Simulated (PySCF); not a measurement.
# C2H3FO (acetyl fluoride) at 6 levels

Aim: a comparison of 6 runs (B3LYP/aug-cc-pVDZ, CAM-B3LYP/aug-cc-pVDZ, M06-L/aug-cc-pVDZ, PBE/aug-cc-pVDZ, SVWN5/aug-cc-pVDZ, r2SCAN/aug-cc-pVDZ) of C2H3FO (acetyl fluoride). 

The results are computed with PySCF 2.14.0.

1 further run of the same task is left out (set aside as unsound or not needed).

## (1) The structure to begin with

The species is C2H3FO (7 atoms), meant as a singlet with charge 0. As SMILES, `CC(=O)F`. The shape is that of a GFN2-xTB optimisation.

Bond lengths: C1–C2 1.485 Å, C2–O3 1.178 Å, C2–F4 1.369 Å, C1–H5 1.085 Å, C1–H6 1.089 Å, C1–H7 1.089 Å. Angles: C1–C2–O3 130.8°, C1–C2–F4 110.2°, O3–C2–F4 119.0°, C2–C1–H5 110.1°, C2–C1–H6 109.3°, C2–C1–H7 109.1°, H5–C1–H6 110.5°, H5–C1–H7 110.2°, H6–C1–H7 107.7°.

## (2) A single-point energy at B3LYP/aug-cc-pVDZ (run 1)

The input, run.py:

```python
# CC(=O)F
from pyscf import gto, dft

mol = gto.M(
    atom='''
C      0.487480     0.014070     0.446580
C     -0.696460    -0.034420    -0.448050
O     -1.843570    -0.137060    -0.201820
F     -0.304710     0.066810    -1.755740
H      0.179210    -0.110540     1.479800
H      1.186800    -0.769790     0.161010
H      0.991240     0.970930     0.318210
''',
    spin=0,
    charge=0,
    verbose=3,
    max_memory=1860,
    basis='aug-cc-pvdz',
)

calc0 = dft.RKS(mol)
calc0.xc = 'b3lyp'
calc0.grids.level = 5
calc0.conv_tol = 1e-10
calc0.kernel()
if not calc0.converged:
    calc0 = calc0.newton().run(calc0.mo_coeff, calc0.mo_occ)

e_final = calc0.e_tot
print('E = %.10f Eh' % e_final)
```

The run is started by

```
$ OMP_NUM_THREADS=1 python run.py
```

Log:

```text
converged SCF energy = -253.132031756278
E = -253.1320317563 Eh
```

Run time: 32 s. Hardware: 1 thread of Arm Neoverse V2, shared host; peak memory 0.64 GiB.

## (3) A single-point energy at CAM-B3LYP/aug-cc-pVDZ (run 2)

The input, calc.py:

```python
from pyscf import gto, dft

molecule = gto.M(
    atom='''
C        0.487480       0.014070       0.446580
C       -0.696460      -0.034420      -0.448050
O       -1.843570      -0.137060      -0.201820
F       -0.304710       0.066810      -1.755740
H        0.179210      -0.110540       1.479800
H        1.186800      -0.769790       0.161010
H        0.991240       0.970930       0.318210
''',
    basis='aug-cc-pvdz',
    verbose=3,
    max_memory=1860,
)

myscf = dft.RKS(molecule, xc='cam-b3lyp')
myscf.grids.level = 5
myscf.conv_tol = 1e-10
myscf.kernel()
if not myscf.converged:
    myscf = myscf.newton().run(myscf.mo_coeff, myscf.mo_occ)

energy = myscf.e_tot
print(f'total energy: {energy:.8f} hartree')
```

The run is started by

```
$ OMP_NUM_THREADS=1 python calc.py
```

Log:

```text
converged SCF energy = -253.040017963795
total energy: -253.04001796 hartree
```

It took 35 s on 1 thread of Arm Neoverse V2, shared host; peak memory 0.64 GiB.

Run 3 isn't shown in full; the table further down has it.

## (4) The energy at PBE/aug-cc-pVDZ (run 4)

The input, geometry.xyz:

```xyz
7
C2H3FO
C      0.487480     0.014070     0.446580
C     -0.696460    -0.034420    -0.448050
O     -1.843570    -0.137060    -0.201820
F     -0.304710     0.066810    -1.755740
H      0.179210    -0.110540     1.479800
H      1.186800    -0.769790     0.161010
H      0.991240     0.970930     0.318210
```

The input, job.py:

```python
from pyscf import gto, dft

system = gto.M(
    atom='geometry.xyz',
    basis='aug-cc-pvdz',
    charge=0,
    verbose=3,
    max_memory=1860,
    spin=0,
)

ks = dft.RKS(system, xc='pbe')
ks.grids.level = 5
ks.conv_tol = 1e-10
ks.kernel()
if not ks.converged:
    ks = ks.newton().run(ks.mo_coeff, ks.mo_occ)

etot = ks.e_tot
print(f'total energy: {etot:.8f} hartree')
```

The run is started by

```
$ OMP_NUM_THREADS=1 python job.py
```

Log:

```text
converged SCF energy = -252.860163812554
total energy: -252.86016381 hartree
```

Run time: 29 s. Hardware: 1 thread of Arm Neoverse V2, shared host; peak memory 0.64 GiB.

Run 5 isn't shown in full; the table further down has it.

## (5) The energy at r2SCAN/aug-cc-pVDZ (run 6)

The input, calc.py:

```python
from pyscf import gto, dft

system = gto.M(
    atom='''
C        0.487480       0.014070       0.446580
C       -0.696460      -0.034420      -0.448050
O       -1.843570      -0.137060      -0.201820
F       -0.304710       0.066810      -1.755740
H        0.179210      -0.110540       1.479800
H        1.186800      -0.769790       0.161010
H        0.991240       0.970930       0.318210
''',
    verbose=4,
    max_memory=1860,
    spin=0,
    basis='aug-cc-pvdz',
)

mf = dft.RKS(system)
mf.xc = 'r2scan'
mf.grids.level = 5
mf.conv_tol = 1e-10
mf.kernel()
if not mf.converged:
    mf = mf.newton().run(mf.mo_coeff, mf.mo_occ)

energy = mf.e_tot
print('E(%s) = %.9f' % ('R2SCAN', energy))
```

The run is started by

```
$ OMP_NUM_THREADS=1 python calc.py
```

Log:

```text
PySCF version 2.14.0

[... 80 lines left out ...]
converged SCF energy = -253.007658772854
E(R2SCAN) = -253.007658773
```

Run time: 79 s. Hardware: 1 thread of Arm Neoverse V2, shared host; peak memory 0.68 GiB.

## (6) The series

```csv
run,level,energy (Eh),dipole moment (D),HOMO energy (eV),LUMO energy (eV),wall time
1,B3LYP/aug-cc-pVDZ,-253.132032,3.06,-8.82,-0.85,32 s
2,CAM-B3LYP/aug-cc-pVDZ,-253.040018,3.12,-10.60,0.15,35 s
3,M06-L/aug-cc-pVDZ,-253.099970,2.98,-7.66,-1.31,85 s
4,PBE/aug-cc-pVDZ,-252.860164,2.93,-7.36,-1.69,29 s
5,SVWN5/aug-cc-pVDZ,-251.238707,3.02,-7.54,-1.94,27 s
6,r2SCAN/aug-cc-pVDZ,-253.007659,3.03,-7.70,-1.40,79 s
```

## (7) What came out

| quantity | value |
| --- | --- |
| run 6: total energy | -253.00766 Eh |
| run 6: dipole moment | 3.03 D |
| run 6: HOMO energy | -7.70 eV |
| run 6: LUMO energy | -1.40 eV |
| run 6: HOMO–LUMO gap | 6.30 eV |

**Reading.** The dipole moment (its size) runs from 2.93 D (PBE/aug-cc-pVDZ) to 3.12 D (CAM-B3LYP/aug-cc-pVDZ). The HOMO–LUMO gap runs from 5.60 eV (SVWN5/aug-cc-pVDZ) to 10.75 eV (CAM-B3LYP/aug-cc-pVDZ). Totals of different functionals can't be ranked against each other. All runs together took 4.8 min, the longest 85 s.
